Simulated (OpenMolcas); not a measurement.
# doublet H2O+ at 4 levels

Wanted: a comparison of 4 runs (UHF/3-21G, U-r2SCAN/3-21G, USVWN5/3-21G, ROMP2/3-21G) of doublet H2O+. 

Program for the calculation: OpenMolcas 26.06.

1 further run of the same task is left out (set aside as unsound or not needed).

**1. The system as given**

H2O+ has 3 atoms, charge +1, and is taken as a doublet. SMILES of the parent species: `O`. The coordinates come from a PBE0-D4/def2-TZVP relaxation. That shape belongs to the parent species and isn't relaxed for this state.

Bond lengths: O1–H2 0.960 Å, O1–H3 0.960 Å. Angles: H2–O1–H3 105.1°.

**2. The energy at UHF/3-21G (run 1)**

Contents of mol.xyz:

```xyz
3

O     -0.302700     0.200200    -0.140600
H      0.466500     0.548400     0.315300
H     -0.163800    -0.748600    -0.174700
```

Contents of job.inp:

```
* H2O Hartree-Fock

&GATEWAY
 BasLib=$CurrDir
 Coord=mol.xyz
 Basis=3-21G
 Group=NoSym

&SEWARD

&SCF
 UHF
 Charge=1
 Spin=2
 Thresholds=1e-10 1e-07 1e-07 1e-05
 PrOrbitals=1 1
```

The basis set 3-21G is read from a file made from the Basis Set Exchange's data (not shown).

Started as:

```sh
$ export MOLCAS_MEM=1860
$ pymolcas job.inp > job.log
```

What it wrote:

```text
--- Start Module: gateway ---
[...]
--- Stop Module: gateway /rc=_RC_ALL_IS_WELL_ ---
--- Start Module: seward ---
[...]
      Basis functions           13
--- Stop Module: seward /rc=_RC_ALL_IS_WELL_ ---
--- Start Module: scf ---
[...]
       Convergence after  15 Iterations
[...]
::    Total SCF energy                                -75.1990830415
[...]
      Total spin, S                                     0.5023602144
[...]
      Total electronic charge=    9.000000
      Total            charge=    1.000000
[...]
      Dipole Moment (debye):
      Origin of the operator (angstrom)=   -0.2519    0.1666   -0.1170
                   X=  2.3311E+00               Y= -1.5417E+00               Z=  1.0828E+00           Total=  2.9972E+00
      Center of Charge (angstrom)
[...]
--- Stop Module: scf /rc=_RC_ALL_IS_WELL_ ---
[...]
```

It took 1.8 s on 1 thread of Arm Neoverse V1, shared host; peak memory 0.37 GiB.

**3. A single-point energy at U-r2SCAN/3-21G (run 2)**

mol.xyz is that of step 2.

Contents of job.input:

```
&GATEWAY
  BasLib
  $CurrDir
  Coord
  mol.xyz
  Basis
  3-21G
  Group
  NoSym

&SEWARD
  GridInput
  Grid=UltraFine
  End of Grid

&SCF
  UHF
  Charge
  1
  Spin
  2
  KSDFT
  2
  1.0 MGGA_X_R2SCAN
  1.0 MGGA_C_R2SCAN
  Thresholds
  1e-10 1e-07 1e-07 1e-05
  PrOrbitals
  1 1
```

The basis set 3-21G is read from a file made from the Basis Set Exchange's data (not shown).

Started as:

```sh
$ export MOLCAS_MEM=1860
$ pymolcas job.input > job.log
```

What it wrote:

```text
--- Start Module: gateway ---
[...]
--- Stop Module: gateway /rc=_RC_ALL_IS_WELL_ ---
--- Start Module: seward ---
[...]
      Basis functions           13
--- Stop Module: seward /rc=_RC_ALL_IS_WELL_ ---
--- Start Module: scf ---
[...]
       Convergence after  14 Iterations
[...]
::    Total KS-DFT energy                             -75.4975171596
[...]
      Total spin, S                                     0.5011087990
[...]
      Total electronic charge=    9.000000
      Total            charge=    1.000000
[...]
      Dipole Moment (debye):
      Origin of the operator (angstrom)=   -0.2519    0.1666   -0.1170
                   X=  2.2448E+00               Y= -1.4847E+00               Z=  1.0427E+00           Total=  2.8863E+00
      Center of Charge (angstrom)
[...]
--- Stop Module: scf /rc=_RC_ALL_IS_WELL_ ---
[...]
```

Wall time 5.7 s (1 thread of Arm Neoverse V1, shared host); peak memory 0.37 GiB.

Run 3 isn't shown in full; the table further down has it.

**4. The energy at ROMP2/3-21G (run 4)**

mol.xyz is that of step 3.

Contents of job.inp:

```
>>> EXPORT MOLCAS_PRINT=2
&GATEWAY
BasLib=$CurrDir
Coord=mol.xyz
Basis=3-21G
Group=NoSym
&SEWARD
&SCF
UHF
Charge=1
Spin=2
Thresholds=1e-10 1e-07 1e-07 1e-05
PrOrbitals=1 1
&RASSCF
FileOrb=$Project.UnaOrb
Spin=2
Nactel=1 0 0
Inactive=4
Ras2=1
OutOrbitals=Canonical
OrbListing=Nothing
&CASPT2
IPEA=0.0
Frozen=1
```

The basis set 3-21G is read from a file made from the Basis Set Exchange's data (not shown).

Started as:

```sh
$ export MOLCAS_MEM=1860
$ pymolcas job.inp > job.log
```

What it wrote:

```text
--- Start Module: gateway ---
[...]
--- Stop Module: gateway /rc=_RC_ALL_IS_WELL_ ---
[...]
      Basis functions           13
[...]
       Convergence after  15 Iterations
[...]
::    Total SCF energy                                -75.1990830415
[...]
      Total spin, S                                     0.5023602144
[...]
--- Start Module: rasscf ---
[...]
      Number of active orbitals                  1
[...]
      Spin quantum number                      0.5
[...]
      Active orbitals                            1
[...]
      Number of CSFs                             1
[...]
      Number of root(s) required                 1
[...]
      Convergence after  5 iterations
[...]
      printout of CI-coefficients larger than  0.05 for root  1
      energy=     -75.197093
      conf/sym  1     Coeff  Weight
             1  u   1.00000 1.00000
      Natural orbitals and occupation numbers for root  1
      sym 1:   1.000000
      ************************************************************************************************************************
      *                                                    Final results                                                     *
[...]
::    RASSCF root number  1 Total energy:    -75.19709255
[...]
      Total electronic charge=    9.000000
      Total            charge=    1.000000
[...]
      Dipole Moment (debye):
      Origin of the operator (angstrom)=   -0.2519    0.1666   -0.1170
                   X=  2.3336E+00               Y= -1.5434E+00               Z=  1.0839E+00           Total=  3.0004E+00
      Center of Charge (angstrom)
[...]
--- Stop Module: rasscf /rc=_RC_ALL_IS_WELL_ ---
--- Start Module: caspt2 ---
[...]
 ###    WARNING: User changed nr of frozen orbitals.                         ###
 ###############################################################################
[...]
      E2 (Variational):          -0.0955954752
      Total energy:             -75.2926880289
[...]
      Reference weight:           0.97682
[...]
::    CASPT2 Root  1     Total energy:    -75.29268803
[...]
--- Stop Module: caspt2 /rc=_RC_ALL_IS_WELL_ ---
[...]
```

Run time: 2.5 s. Hardware: 1 thread of Arm Neoverse V1, shared host; peak memory 0.37 GiB.

**5. Overview of the runs**

| run | level | integration grid | frozen core orbitals | energy (Eh) | HOMO energy (eV) | LUMO energy (eV) | ⟨S²⟩ | wall time |
| --- | --- | --- | --- | --- | --- | --- | --- | --- |
| 1 | UHF/3-21G | – | – | -75.199083 | -28.05 | -8.33 | 0.755 | 1.8 s |
| 2 | U-r2SCAN/3-21G | UltraFine | – | -75.497517 | -21.13 | -17.28 | 0.752 | 5.7 s |
| 3 | USVWN5/3-21G | UltraFine | – | -74.965148 | -20.38 | -18.87 | 0.751 | 3.9 s |
| 4 | ROMP2/3-21G | – | 1 | -75.292688 | – | – | – | 2.5 s |

**6. What came out**

| quantity | value |
| --- | --- |
| run 4: total energy | -75.29269 Eh |

In words: Totals of different functionals can't be ranked against each other. All runs together took 14 s, the longest 5.7 s.
